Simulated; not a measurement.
This session for vertical energies of changing the electron count of C3H8N (charge +1), SMILES C=CC[NH3+] with the program through its Python package holds a mistake.

Run as a notebook:

```python
import dft

BASIS = "def2-TZVP"
FUNCTIONAL = "cam_b3lyp"
CUTOFF = 500
```

```python
def total_energy(molecule, charge=0, unpaired=0):
    calc = (
        molecule.calculation()
        .basis(gaussian=BASIS)
        .functional(FUNCTIONAL)
        .basis(CUTOFF)
    )
    if charge:
        calc = calc.charge(charge)
    if unpaired:
        calc = calc.spin("collinear", total=unpaired)
    return calc.run(threads=1, backend="cpu").report["free_energy_ev"]
```

```python
geometry_ang = [
    ("C", (1.809, 0.241, 0.5728)),
    ("C", (0.6511, 0.7218, 0.0995)),
    ("C", (-0.306, -0.0532, -0.7372)),
    ("N", (-1.4465, -0.5098, 0.0761)),
    ("H", (2.1475, -0.7754, 0.3878)),
    ("H", (2.4755, 0.8739, 1.1572)),
    ("H", (0.4057, 1.7635, 0.3056)),
    ("H", (-0.7075, 0.5622, -1.5476)),
    ("H", (0.1509, -0.9494, -1.1687)),
    ("H", (-1.1159, -1.0898, 0.8572)),
    ("H", (-2.104, -1.069, -0.4792)),
    ("H", (-1.9596, 0.2841, 0.4763)),
]
system = dft.Crystal.molecule()
for symbol, xyz in geometry_ang:
    system = system.atom(symbol, xyz)
```

```python
# total-energy differences at one geometry
parent = total_energy(system, 1, 0)
cation = total_energy(system, 2, 1)
print(f"E(N)   = {parent:.5f} eV")
print(f"E(N-1) = {cation:.5f} eV  (1 unpaired)")
print(f"vertical ionisation energy {cation - parent:.3f} eV")
```

    Traceback (most recent call last):
      File "<cell 4>", line 2, in <module>
        parent = total_energy(system, 1, 0)
      File "<cell 2>", line 12, in total_energy
        return calc.run(threads=1, backend="cpu").report["free_energy_ev"]
               ~~~~~~~~^^^^^^^^^^^^^^^^^^^^^^^^^^
      ...
    dft.RefusalError: invalid value for `basis.gaussian`: such a run doesn't read basis.ecutwfc; remove what it names

What is wrong, and how is it mended?

The fault: a plane-wave cutoff beside a Gaussian basis. Mended:

```diff
--- before
+++ after
@@
 FUNCTIONAL = "cam_b3lyp"
-CUTOFF = 500
 
@@
         .functional(FUNCTIONAL)
-        .basis(CUTOFF)
     )
```

The cells in order, each with its output:

**Cell 1**
```python
import dft

BASIS = "def2-TZVP"
FUNCTIONAL = "cam_b3lyp"
```

**Cell 2**
```python
def total_energy(molecule, charge=0, unpaired=0):
    calc = (
        molecule.calculation()
        .basis(gaussian=BASIS)
        .functional(FUNCTIONAL)
    )
    if charge:
        calc = calc.charge(charge)
    if unpaired:
        calc = calc.spin("collinear", total=unpaired)
    return calc.run(threads=1, backend="cpu").report["free_energy_ev"]
```

**Cell 3**
```python
geometry_ang = [
    ("C", (1.809, 0.241, 0.5728)),
    ("C", (0.6511, 0.7218, 0.0995)),
    ("C", (-0.306, -0.0532, -0.7372)),
    ("N", (-1.4465, -0.5098, 0.0761)),
    ("H", (2.1475, -0.7754, 0.3878)),
    ("H", (2.4755, 0.8739, 1.1572)),
    ("H", (0.4057, 1.7635, 0.3056)),
    ("H", (-0.7075, 0.5622, -1.5476)),
    ("H", (0.1509, -0.9494, -1.1687)),
    ("H", (-1.1159, -1.0898, 0.8572)),
    ("H", (-2.104, -1.069, -0.4792)),
    ("H", (-1.9596, 0.2841, 0.4763)),
]
system = dft.Crystal.molecule()
for symbol, xyz in geometry_ang:
    system = system.atom(symbol, xyz)
```

**Cell 4**
```python
# total-energy differences at one geometry
parent = total_energy(system, 1, 0)
cation = total_energy(system, 2, 1)
print(f"E(N)   = {parent:.5f} eV")
print(f"E(N-1) = {cation:.5f} eV  (1 unpaired)")
print(f"vertical ionisation energy {cation - parent:.3f} eV")
```
Output:
```text
E(N)   = -4723.29371 eV
E(N-1) = -4708.33536 eV  (1 unpaired)
vertical ionisation energy 14.958 eV
```

Notes:
- Total energies depend on the basis set; only differences at equal settings carry meaning.
- The geometry is a force-field or estimated start, not a minimum of this method, and the basis set is short of its limit. All parts are taken at fixed geometry, without zero-point energy. At an unrelaxed start these energies can be a whole eV from those at the minimum, and a small affinity can change sign.
- Run time: 16 s on 1 thread of Arm Neoverse V1, with other jobs on the host, peak memory 0.5 GiB.
